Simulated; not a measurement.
A run for the program: R-CCSD(T)/aug-cc-pVDZ on CH4O (SMILES CO) with ghost functions, monomers drawn apart or pushed together.

Input:
```yaml
crystal:
  periodic: [false, false, false]
  atoms:
    - {symbol: C, position_ang: [0.38733270, -0.58090090, 0.42494774]}
    - {symbol: O, position_ang: [0.26263912, 0.75478116, 0.90939438]}
    - {symbol: H, position_ang: [-0.26976574, -0.76405044, -0.43107691]}
    - {symbol: H, position_ang: [0.09220578, -1.23806904, 1.24027692]}
    - {symbol: H, position_ang: [1.41819412, -0.81699190, 0.14291592]}
    - {symbol: H, position_ang: [0.53956317, 1.36427123, 0.21838249]}
basis:
  gaussian:
    orbitals: aug-cc-pVDZ
    ghost_atoms:
      - {symbol: F, position_ang: [0.00943253, -1.10815893, 4.21128490]}
      - {symbol: C, position_ang: [0.27027874, 0.21030984, 4.47353401]}
      - {symbol: F, position_ang: [1.41106134, 0.27614975, 5.22082847]}
      - {symbol: H, position_ang: [-0.55466492, 0.60906631, 5.06627067]}
      - {symbol: H, position_ang: [0.42848267, 0.72449746, 3.52682449]}
magnetization: {spin_polarized: false}
correlation: {method: ccsd_t, electrons: outside_noble_gas}
scf: {lower_state_search: off}
```

### Question
What total energy does the run end on?

### Answer
-115.4560 hartree (reference determinant -115.0616, T1 diagnostic 0.011).

### Question
How many basis functions does it have, and what does it roughly cost on one machine?

### Answer
169 functions; roughly 30 core-seconds.
